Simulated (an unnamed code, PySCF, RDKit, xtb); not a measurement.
# Solving PNH3S−, step by step, part 2 of 2

Task: start from the formula PNH3S− (charge -1), draw up candidate structures, narrow them down in stages, and characterise the one that lies lowest at 298.15 K.

xtb, the unnamed code and PySCF; isolated molecules. Earlier steps stand in the parts before.

### 12 Free energies and the winner

Energies in kcal/mol from c224a; G adds the thermal terms to the CCSD(T)/def2-SVPD + MP2/def2-TZVPPD - MP2/def2-SVPD energy. The columns left of the relaxed level are at the tight-binding geometries.

```csv
label,SMILES,spin,GFN2-xTB,HF/STO-3G,r2SCAN-D4/def2-SVPD,"r2SCAN-D4/def2-SVPD, relaxed",HF/def2-SVPD,MP2/def2-SVPD,CCSD(T)/def2-SVPD + MP2/def2-TZVPPD - MP2/def2-SVPD,G,share at equilibrium,T1
c224a,N[P@H][S-],singlet,0.0,0.0,0.0,0.0,0.0,0.0,0.0,0.0,99.2 %,0.016
c741,N[P@H][S-],singlet,2.1,4.8,3.8,3.9,3.2,3.7,3.5,2.8,0.8 %,0.016
c949a,[NH-][P@H2+][S-],singlet,-3.4,63.1,11.5,11.3,14.4,11.9,8.3,6.8,< 0.1 %,0.017
```

Lowest found: c224a, `N[P@H][S-]`, a singlet of point group C1. Bond lengths: N1–P2 1.792 Å, P2–S3 2.079 Å, N1–H4 1.020 Å, N1–H5 1.024 Å, P2–H6 1.446 Å. Angles: N1–P2–S3 107.1°, N1–P2–H6 92.0°, S3–P2–H6 101.5°, P2–N1–H4 107.0°, P2–N1–H5 108.2°, H4–N1–H5 105.0°.

```xyz
6

N    -0.1101   -0.2909    0.5501
P     0.7103    0.8028    1.7081
S     1.1254   -0.3119    3.4128
H     0.6170   -0.8445    0.0961
H    -0.6630   -0.9671    1.0850
H    -0.5376    1.4352    2.0727
```

### 13 Density, orbitals and dipole (PBE0/def2-TZVPD)

Contents of input.yaml:

```yaml
crystal:
  periodic: [false, false, false]
  atoms:
    - {symbol: N, position_ang: [-0.110140, -0.290889, 0.550082]}
    - {symbol: P, position_ang: [0.710273, 0.802849, 1.708145]}
    - {symbol: S, position_ang: [1.125442, -0.311868, 3.412760]}
    - {symbol: H, position_ang: [0.616986, -0.844502, 0.096105]}
    - {symbol: H, position_ang: [-0.663046, -0.967145, 1.084966]}
    - {symbol: H, position_ang: [-0.537579, 1.435169, 2.072652]}
basis:
  gaussian: {orbitals: def2-TZVPD}
total_charge: -1
hamiltonian: {xc: {name: PBE0}}
output: {forces: true, orbitals: {seedname: orbitals}}
```

On the command line:

```bash
$ dft run input.yaml --threads 1 --pin off --max-ram 2610MiB --events-out events.jsonl --progress --plain --runs-dir runs
```

What it wrote, cut to the lines that bear on the results:

```text
Warning: RAYON_NUM_THREADS=1 ignored (pool sized by the plan → 1); use --threads N
Functional definition: PBE0
  name "PBE0"
[...]
939 factors; their error is unknown
[...]
mean field -21657.26983114 eV, -795.8899864696 hartree, gradient 3.7e-5 eV, S^2 0.000000; 0 other end points of the search recorded, 0 dependent functions left out
[...]
reference -21657.26986785 eV, -795.8899878187 hartree; 21, 21 occupied and 132, 132 virtual orbitals, 939 factors
Total energy: -21657.26986785 eV, -795.8899878187 hartree
Atom 0 at    -0.110140    -0.290889     0.550082 Å, force     0.245692     0.015141     0.297551 eV/Å
Atom 1 at     0.710273     0.802849     1.708145 Å, force    -0.339451    -0.595725     0.176609 eV/Å
Atom 2 at     1.125442    -0.311868     3.412760 Å, force    -0.097500     0.311699    -0.441683 eV/Å
Atom 3 at     0.616986    -0.844502     0.096105 Å, force    -0.134786     0.151333     0.106313 eV/Å
Atom 4 at    -0.663046    -0.967145     1.084966 Å, force     0.139533     0.185026    -0.094044 eV/Å
Atom 5 at    -0.537579     1.435169     2.072652 Å, force     0.186513    -0.067474    -0.044746 eV/Å
Dipole moment:    -0.249988    -0.079939    -0.528264 e Å
```

Wall time 5.4 s (1 thread of Arm Neoverse V1, shared host).

### 14 Frequencies after a tight-binding relaxation (GFN2-xTB)

Contents of start.xyz:

```xyz
6
c224a
N     -0.110140    -0.290889     0.550082
P      0.710273     0.802849     1.708145
S      1.125442    -0.311868     3.412760
H      0.616986    -0.844502     0.096105
H     -0.663046    -0.967145     1.084966
H     -0.537579     1.435169     2.072652
```

On the command line:

```bash
$ xtb start.xyz --gfn 2 --ohess tight --chrg -1
```

What it wrote, cut to the lines that bear on the results:

```text
* xtb version 6.7.1
[...]
          :  # basis functions                  27          :
[...]
          :  # electrons                        20          :
[...]
          :  Hamiltonian                  GFN2-xTB          :
[...]
          :  net charge                         -1          :
          :  unpaired electrons                  0          :
[...]
   *** convergence criteria satisfied after 12 iterations ***
[...]
   *** GEOMETRY OPTIMIZATION CONVERGED AFTER 12 ITERATIONS ***
[...]
   *** convergence criteria satisfied after 3 iterations ***
[...]
         ::                     SUMMARY                     ::
         :::::::::::::::::::::::::::::::::::::::::::::::::::::
         :: total energy             -10.473436548874 Eh    ::
         :: gradient norm              0.000589892676 Eh/a0 ::
         :: HOMO-LUMO gap              3.473837936260 eV    ::
         ::.................................................::
         :: SCC energy               -10.537848508333 Eh    ::
         :: -> isotropic ES            0.128054322125 Eh    ::
         :: -> anisotropic ES         -0.011658662660 Eh    ::
         :: -> anisotropic XC          0.007190130308 Eh    ::
         :: -> dispersion             -0.003828901819 Eh    ::
         :: repulsion energy           0.064411959458 Eh    ::
         :: add. restraining           0.000000000000 Eh    ::
         :: total charge              -1.000000000000 e     ::
         :::::::::::::::::::::::::::::::::::::::::::::::::::::
[...]
        10        2.0000           -0.1501812              -4.0866 (HOMO)
        11                         -0.0225200              -0.6128 (LUMO)
[...]
     #   Z          covCN         q      C6AA      α(0)
     1   7          2.580    -0.315    28.126     7.876
     2  15          2.786    -0.402   179.842    24.114
     3  16          0.925    -0.549   163.830    21.649
     4   1          0.872     0.124     1.587     1.973
     5   1          0.875     0.158     1.347     1.817
     6   1          0.975    -0.016     3.336     2.854
[...]
          | TOTAL ENERGY              -10.473436548874 Eh   |
          | TOTAL ENTHALPY            -10.432950909228 Eh   |
          | TOTAL FREE ENERGY         -10.465725497266 Eh   |
          | GRADIENT NORM               0.000589883546 Eh/α |
[...]
```

### 15 Electronic excitations (TD-B3LYP/def2-SVPD)

An in-house driver calls PySCF's response routines at TD-B3LYP/def2-SVPD; it has no typed input.

What it wrote:

```text
coarse grid: 6176 points
cycle   1  E = -795.7841064965  dE =  5.822e-02  |g| = 4.935e-01  |ddm| = 2.821e+00
cycle   2  E = -795.6555805709  dE =  1.285e-01  |g| = 7.993e-01  |ddm| = 3.498e+00
cycle   3  E = -795.8688948532  dE = -2.133e-01  |g| = 8.292e-02  |ddm| = 1.983e+00
cycle   4  E = -795.8702228525  dE = -1.328e-03  |g| = 5.629e-02  |ddm| = 2.394e-01
cycle   5  E = -795.8711169780  dE = -8.941e-04  |g| = 1.137e-02  |ddm| = 1.123e-01
cycle   6  E = -795.8711535559  dE = -3.658e-05  |g| = 2.565e-03  |ddm| = 2.428e-02
cycle   7  E = -795.8711556996  dE = -2.144e-06  |g| = 5.843e-04  |ddm| = 4.995e-03
final grid: 50784 points
cycle   8  E = -795.9474978539  dE = -8.154e-06  |g| = 2.666e-03  |ddm| = 2.151e-02
cycle   9  E = -795.9474944676  dE =  3.386e-06  |g| = 4.537e-03  |ddm| = 1.290e-02
cycle  10  E = -795.9474995691  dE = -5.101e-06  |g| = 3.615e-04  |ddm| = 8.856e-03
cycle  11  E = -795.9474996130  dE = -4.393e-08  |g| = 1.123e-04  |ddm| = 8.925e-04
cycle  12  E = -795.9474996173  dE = -4.232e-09  |g| = 2.154e-05  |ddm| = 2.226e-04
cycle  13  E = -795.9474996174  dE = -1.027e-10  |g| = 1.091e-05  |ddm| = 4.768e-05
converged SCF energy = -795.9474996174

Static polarisability (au): isotropic 79.314, principal 66.677 74.433 96.832

Singlet excitations
state   eV       nm        f      main configurations
  1   3.6772    337.2   0.01165   H->L 0.99
  2   4.0925    303.0   0.04630   H->L+1 0.99
  3   4.3952    282.1   0.04047   H-1->L 0.79, H->L+2 0.14
  4   4.4873    276.3   0.03681   H->L+2 0.84, H-1->L 0.13
  5   4.6879    264.5   0.04142   H-1->L+1 0.93
  6   4.8483    255.7   0.02220   H->L+3 0.56, H->L+4 0.33
  7   4.9775    249.1   0.02412   H->L+4 0.54, H->L+3 0.22, H-1->L+2 0.22
  8   5.2214    237.5   0.04122   H-1->L+2 0.54, H->L+5 0.25, H->L+3 0.09

Triplet excitations (Tamm-Dancoff, eV): 3.3978 3.7560 4.0375
```

The roots found:

```csv
excited state,energy (eV),strength
1,3.677,0.0117
2,4.093,0.0463
3,4.395,0.0405
4,4.487,0.0368
5,4.688,0.0414
6,4.848,0.0222
7,4.978,0.0241
8,5.221,0.0412
```

### 16 NMR shieldings (GIAO PBE0/pcSseg-1)

An in-house driver calls PySCF's response routines at GIAO PBE0/pcSseg-1; it has no typed input.

What it wrote:

```text
coarse grid: 6176 points
cycle   1  E = -795.6972305760  dE =  7.038e-02  |g| = 4.839e-01  |ddm| = 2.296e+00
cycle   2  E = -795.6638759399  dE =  3.335e-02  |g| = 6.122e-01  |ddm| = 1.783e+00
cycle   3  E = -795.7708534090  dE = -1.070e-01  |g| = 7.769e-02  |ddm| = 1.072e+00
cycle   4  E = -795.7722958133  dE = -1.442e-03  |g| = 3.887e-02  |ddm| = 1.553e-01
cycle   5  E = -795.7726841474  dE = -3.883e-04  |g| = 1.089e-02  |ddm| = 5.605e-02
cycle   6  E = -795.7727120768  dE = -2.793e-05  |g| = 2.771e-03  |ddm| = 1.383e-02
cycle   7  E = -795.7727138495  dE = -1.773e-06  |g| = 4.385e-04  |ddm| = 3.732e-03
final grid: 50784 points
cycle   8  E = -795.7894764192  dE = -1.036e-05  |g| = 5.834e-03  |ddm| = 1.655e-02
cycle   9  E = -795.7894650747  dE =  1.134e-05  |g| = 9.083e-03  |ddm| = 1.324e-02
cycle  10  E = -795.7894838053  dE = -1.873e-05  |g| = 4.602e-04  |ddm| = 8.596e-03
cycle  11  E = -795.7894838583  dE = -5.308e-08  |g| = 1.282e-04  |ddm| = 7.721e-04
cycle  12  E = -795.7894838624  dE = -4.035e-09  |g| = 4.758e-05  |ddm| = 2.113e-04
cycle  13  E = -795.7894838629  dE = -5.612e-10  |g| = 1.125e-05  |ddm| = 7.661e-05
converged SCF energy = -795.7894838629

GIAO shielding tensors (ppm)
atom      isotropic    diamagn.    paramagn.     s11        s22        s33       span
  0 N      186.528     316.602    -130.074    131.525    193.098    234.962    103.437
  1 P      240.360     961.835    -721.475     25.871    303.304    391.904    366.033
  2 S      583.993    1057.737    -473.744    255.831    664.865    831.284    575.453
  3 H       31.510      32.622      -1.112     26.268     29.746     38.516     12.248
  4 H       31.320      31.847      -0.527     26.007     30.109     37.842     11.835
  5 H       24.939      28.580      -3.641     18.844     25.408     30.565     11.721
```

Isotropic shieldings, averaged over atoms that the bond graph makes equivalent (absolute, not shifts):

```csv
atoms,shielding (ppm)
N1,186.5
P2,240.4
S3,584.0
"H4, H5",31.41
H6,24.94
```

### 17 One electron fewer at the same geometry (PBE0/def2-TZVPD)

Contents of input.yaml:

```yaml
crystal:
  periodic: [false, false, false]
  atoms:
    - symbol: N
      position_ang: [-0.110140, -0.290889, 0.550082]
    - symbol: P
      position_ang: [0.710273, 0.802849, 1.708145]
    - symbol: S
      position_ang: [1.125442, -0.311868, 3.412760]
    - symbol: H
      position_ang: [0.616986, -0.844502, 0.096105]
    - symbol: H
      position_ang: [-0.663046, -0.967145, 1.084966]
    - symbol: H
      position_ang: [-0.537579, 1.435169, 2.072652]
basis:
  gaussian:
    orbitals: def2-TZVPD
magnetization:
  spin_polarized: true
  initial_magnetization: 1
hamiltonian:
  xc: {name: PBE0}
```

On the command line:

```bash
$ dft run input.yaml --threads 1 --pin off --max-ram 2610MiB --events-out events.jsonl --progress --plain --runs-dir runs
```

What it wrote:

```text
Warning: RAYON_NUM_THREADS=1 ignored (pool sized by the plan → 1); use --threads N
Functional definition: PBE0
  name "PBE0"
  parameter a = 0.25
  parameter kappa = 0.804
  parameter beta = 0.06672455060314922
  exchange = (1 - a)*pbe_x(kappa = kappa, mu = beta*pi^2/3) + a*exact_x
  correlation = pbe_c(beta = beta)
939 factors; their error is unknown
mean field evaluation 1: about -21649.4337 eV, gradient 3.7e1 eV
mean field evaluation 2: about -21627.2413 eV, gradient 6.9e1 eV
mean field evaluation 4: about -21654.5127 eV, gradient 7.9e0 eV
mean field evaluation 8: about -21654.8975 eV, gradient 1.7e-1 eV
mean field evaluation 16: about -21654.9513 eV, gradient 7.9e-3 eV
mean field evaluation 32: about -21654.9393 eV, gradient 1.3e0 eV
mean field -21654.95134775 eV, -795.8047837767 hartree, gradient 1.3e-5 eV, S^2 0.758583; 2 other end points of the search recorded, 0 dependent functions left out
reference -21654.95138834 eV, -795.8047852682 hartree; 21, 20 occupied and 132, 133 virtual orbitals, 939 factors
Total energy: -21654.95138834 eV, -795.8047852682 hartree
```

Wall time 12 s (1 thread of Arm Neoverse V1, shared host).

Difference from the parent: 2.32 eV.

### 18 The triplet at the same geometry (PBE0/def2-TZVPD)

Contents of input.yaml:

```yaml
crystal:
  periodic: [false, false, false]
  atoms:
    - {symbol: N, position_ang: [-0.110140, -0.290889, 0.550082]}
    - {symbol: P, position_ang: [0.710273, 0.802849, 1.708145]}
    - {symbol: S, position_ang: [1.125442, -0.311868, 3.412760]}
    - {symbol: H, position_ang: [0.616986, -0.844502, 0.096105]}
    - {symbol: H, position_ang: [-0.663046, -0.967145, 1.084966]}
    - {symbol: H, position_ang: [-0.537579, 1.435169, 2.072652]}
basis:
  gaussian:
    orbitals: def2-TZVPD
total_charge: -1
magnetization:
  spin_polarized: true
  initial_magnetization: 2
hamiltonian:
  xc: pbe0
```

On the command line:

```bash
$ dft run input.yaml --threads 1 --pin off --max-ram 2610MiB --events-out events.jsonl --progress --plain --runs-dir runs
```

What it wrote:

```text
Warning: RAYON_NUM_THREADS=1 ignored (pool sized by the plan → 1); use --threads N
Functional definition: PBE0
  name "PBE0"
  parameter a = 0.25
  parameter kappa = 0.804
  parameter beta = 0.06672455060314922
  exchange = (1 - a)*pbe_x(kappa = kappa, mu = beta*pi^2/3) + a*exact_x
  correlation = pbe_c(beta = beta)
939 factors; their error is unknown
mean field evaluation 1: about -21651.6702 eV, gradient 2.3e1 eV
mean field evaluation 2: about -21643.0164 eV, gradient 4.7e1 eV
mean field evaluation 4: about -21653.8337 eV, gradient 4.5e0 eV
mean field evaluation 8: about -21653.9709 eV, gradient 1.7e-1 eV
mean field evaluation 16: about -21654.0267 eV, gradient 6.6e-3 eV
mean field evaluation 32: about -21654.0267 eV, gradient 1.2e-4 eV
mean field evaluation 64: about -21653.9876 eV, gradient 1.3e0 eV
mean field -21654.02670620 eV, -795.7708038264 hartree, gradient 1.7e-5 eV, S^2 2.009683; 9 other end points of the search recorded, 0 dependent functions left out
reference -21654.02674147 eV, -795.7708051227 hartree; 22, 20 occupied and 131, 133 virtual orbitals, 939 factors
Total energy: -21654.02674147 eV, -795.7708051227 hartree
```

It took 27 s on 1 thread of Arm Neoverse V1, shared host.

It lies 3.24 eV above the singlet.

### 19 Stability of the closed-shell solution (PBE0/def2-SVP)

Contents of calc.py:

```python
# N[P@H][S-]
from pyscf import gto, dft

mol = gto.M(
    atom='''
N   -0.110140  -0.290889   0.550082
P    0.710273   0.802849   1.708145
S    1.125442  -0.311868   3.412760
H    0.616986  -0.844502   0.096105
H   -0.663046  -0.967145   1.084966
H   -0.537579   1.435169   2.072652
''',
    max_memory=1860,
    verbose=3,
    charge=-1,
    basis='def2-svp',
)

myscf = dft.RKS(mol, xc='pbe0')
myscf = myscf.density_fit(auxbasis='def2-universal-jkfit')
myscf.grids.level = 3
myscf.max_cycle = 100
myscf.kernel()
if not myscf.converged:
    myscf = myscf.newton().run(myscf.mo_coeff, myscf.mo_occ)

energy = myscf.e_tot
print(f'total energy: {energy:.8f} hartree')
mo_i, mo_e, stable_i, stable_e = myscf.stability(internal=True, external=True, return_status=True)
print('stable: internal', stable_i, 'external', stable_e)
```

On the command line:

```bash
$ OMP_NUM_THREADS=1 python calc.py
```

What it wrote:

```text
converged SCF energy = -795.538777462552
total energy: -795.53877746 hartree
<class 'pyscf.df.df_jk.DFRKS'> wavefunction is stable in the internal stability analysis
<class 'pyscf.df.df_jk.DFRKS'> wavefunction is stable in the real -> complex stability analysis
<class 'pyscf.df.df_jk.DFRKS'> wavefunction is stable in the RHF/RKS -> UHF/UKS stability analysis
stable: internal True external True
```

### 20 Summary of results

The summary covers parts 1 to 2.

| quantity | value |
| --- | --- |
| lowest structure found | N[P@H][S-], singlet, C1 |
| next finalist | N[P@H][S-], singlet, 2.8 kcal/mol higher in G |
| share at equilibrium, among the finalists | 99.2 % |
| funnel | 25 starts, 20 minima at GFN2-xTB, 8 screening runs, 3 relaxed, 3 ranked |
| harmonic wavenumbers, lowest and highest (r2SCAN-D4/def2-SVPD) | 242 and 3543 cm⁻¹ |
| rotational constants, same geometry | 0.5937, 0.1426, 0.1201 cm⁻¹ |
| HOMO energy (PBE0/def2-TZVPD) | -0.44 eV |
| LUMO energy (PBE0/def2-TZVPD) | 4.07 eV |
| HOMO–LUMO gap (to an unbound level, set by the basis) (PBE0/def2-TZVPD) | 4.51 eV |
| lowest excitation (TD-B3LYP/def2-SVPD) | 3.68 eV (f = 0.012) |
| strongest of the states computed, same level | 4.09 eV (f = 0.046) |
| lowest triplet excitation, same level, Tamm-Dancoff | 3.40 eV |
| vertical detachment energy | 2.32 eV |
| vertical triplet less singlet | +3.24 eV |

`N[P@H][S-]` comes out lowest. The next finalist is drawn with the same bonds. HF/STO-3G, r2SCAN-D4/def2-SVPD, r2SCAN-D4/def2-SVPD, relaxed, HF/def2-SVPD and MP2/def2-SVPD already put its bonding pattern lowest among the structures in one piece; GFN2-xTB favours the singlet [NH-][P@H2+][S-]. In an anion, excitations above the detachment energy lie in the continuum and hang on the basis, so they needn't be bound states. The search is not exhaustive (a finite list of starts, one conformer a finalist), so a lower isomer can't be ruled out. Patterns outside the rules of the enumeration were met only by chance.
